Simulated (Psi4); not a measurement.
**H2O2 (SMILES OO): PBE/cc-pVTZ**

What is the energy change on altering one bond length of H2O2 at PBE/cc-pVTZ? 

The calculation is run with Psi4 1.11.

## (1) The molecule

The species is H2O2 (4 atoms), meant as a singlet with charge 0. As SMILES, `OO`. The shape is that of a PBE0-D4/def2-TZVP optimisation.

Bond lengths: O1–O2 1.426 Å, O1–H3 0.965 Å, O2–H4 0.965 Å. Angles: O1–O2–H4 101.1°, O2–O1–H3 101.1°.

## (2) The energy at PBE/cc-pVTZ

calc.in reads:

```
memory 1600 mb

molecule molecule1 {
  0 1
  O     -0.91991868    -1.09811985     0.05782562
  O      0.09127377     1.37647651     0.39098434
  H      0.35224495    -2.11082408     0.88325799
  H      0.47639996     1.83265640    -1.33206795
  units bohr
  symmetry c1
}

set basis cc-pVTZ
set puream true
set scf_type pk
set dft_radial_points 99
set dft_spherical_points 590

energy("pbe")
```

Run with:

```console
psi4 calc.in calc.out -n 1
```

calc.out, shortened:

```text
[...]
  Running in c1 symmetry.
[...]
  Nuclear repulsion =   37.283118750301384
[...]
  Multiplicity = 1
[...]
  Nalpha       = 9
  Nbeta        = 9
[...]
    Number of basis functions: 88
[...]
   @RKS iter   1:  -151.32607485327648   -2.32051e-01   6.97132e-03 ADIIS/DIIS
[...]
   @RKS iter   7:  -151.45627480389032   -2.15458e-08   6.67892e-07 DIIS
[...]
    Orbital Energies [Eh]
    ---------------------
    Doubly Occupied:
       1A    -18.801518     2A    -18.801490     3A     -1.036794
       4A     -0.814093     5A     -0.491236     6A     -0.434014
       7A     -0.370223     8A     -0.262245     9A     -0.221502
[...]
  @RKS Final Energy:  -151.45627480389032
   => Energetics <=
    Nuclear Repulsion Energy =             37.2831187503013837
    One-Electron Energy =                -282.3770317246498962
    Two-Electron Energy =                 111.3409645184540580
    DFT Exchange-Correlation Energy =     -17.7033263479958833
    Empirical Dispersion Energy =           0.0000000000000000
    VV10 Nonlocal Energy =                  0.0000000000000000
    Total Energy =                       -151.4562748038903237
[...]
 Multipole Moments:
 ------------------------------------------------------------------------------------
     Multipole            Electronic (a.u.)      Nuclear  (a.u.)        Total (a.u.)
 ------------------------------------------------------------------------------------
 L = 1.  Multiply by 2.5417464519 to convert [e a0] to [Debye]
 Dipole X            :         -0.1977825            0.7731780            0.5753954
 Dipole Y            :          0.0663678           -0.2596362           -0.1932683
 Dipole Z            :          0.1070971           -0.4187680           -0.3116709
 Magnitude           :                                                    0.6823279
[...]
```

Wall time 5.4 s (1 thread of Intel Xeon 6975P-C (Granite Rapids), shared host); peak memory 0.9 GiB.

## (3) The distorted shape, same level

h2o2.in reads:

```
memory 1600 MB

molecule {
  0 1
  O     -1.11249311    -1.32622302     0.91940278
  O     -0.10130066     1.14837334     1.25256150
  H      0.15967052    -2.33892725     1.74483515
  H      0.47639996     1.83265640    -1.33206795
  units au
  symmetry c1
}

set {
  basis                cc-pVTZ
  puream               true
  scf_type             pk
  dft_radial_points    99
  dft_spherical_points 590
}

e_tot, wfn = energy("pbe", return_wfn=True)
print_variables()
```

Run with:

```console
psi4 -i h2o2.in -o h2o2.out -n 1
```

h2o2.out, shortened:

```text
[...]
  Running in c1 symmetry.
[...]
  Nuclear repulsion =   35.435323826270832
[...]
  Multiplicity = 1
[...]
  Nalpha       = 9
  Nbeta        = 9
[...]
    Number of basis functions: 88
[...]
   @RKS iter   1:  -151.21568511717373   -2.75660e-01   7.32803e-03 DIIS/ADIIS
[...]
   @RKS iter  10:  -151.38562285823213   -1.41252e-08   1.47285e-07 DIIS
[...]
    Orbital Energies [Eh]
    ---------------------
    Doubly Occupied:
       1A    -18.828753     2A    -18.808319     3A     -1.022154
       4A     -0.774173     5A     -0.466173     6A     -0.411029
       7A     -0.368774     8A     -0.256700     9A     -0.219200
[...]
  @RKS Final Energy:  -151.38562285823213
   => Energetics <=
    Nuclear Repulsion Energy =             35.4353238262708317
    One-Electron Energy =                -278.7996498406027399
    Two-Electron Energy =                 109.5292898150582630
    DFT Exchange-Correlation Energy =     -17.5505866589584834
    Empirical Dispersion Energy =           0.0000000000000000
    VV10 Nonlocal Energy =                  0.0000000000000000
    Total Energy =                       -151.3856228582321251
[...]
 Multipole Moments:
 ------------------------------------------------------------------------------------
     Multipole            Electronic (a.u.)      Nuclear  (a.u.)        Total (a.u.)
 ------------------------------------------------------------------------------------
 L = 1.  Multiply by 2.5417464519 to convert [e a0] to [Debye]
 Dipole X            :         -0.3283719            0.8630200            0.5346482
 Dipole Y            :         -0.1284510           -0.1532188           -0.2816698
 Dipole Z            :          0.5411233           -0.8207209           -0.2795977
 Magnitude           :                                                    0.6658539
[...]
```

It took 6.3 s on 1 thread of Intel Xeon 6975P-C (Granite Rapids), shared host; peak memory 0.88 GiB.

## (4) Outcome

Level: PBE/cc-pVTZ.

```
                                                         quantity          value
                                        first shape: total energy  -151.45627 Eh
                                       first shape: dipole moment         1.73 D
                                         first shape: HOMO energy       -6.03 eV
                                         first shape: LUMO energy       -0.51 eV
                                       first shape: HOMO–LUMO gap        5.51 eV
                                    distorted shape: total energy  -151.38562 Eh
                                   distorted shape: dipole moment         1.69 D
                                     distorted shape: HOMO energy       -5.96 eV
                                     distorted shape: LUMO energy       -2.98 eV
                                   distorted shape: HOMO–LUMO gap        2.98 eV
energy change with the O2–H4 bond stretched from 0.965 to 1.447 Å       1.923 eV
```

One bond (distorted shape) is far stretched, which a spin-restricted single reference describes badly; a broken-symmetry solution may lie lower. With the O2–H4 bond stretched from 0.965 to 1.447 Å the energy rises by 1.92 eV (44 kcal/mol). The first shape isn't relaxed at this level, so the change isn't measured from a minimum. A restricted reference can't describe the breaking bond well at this length.
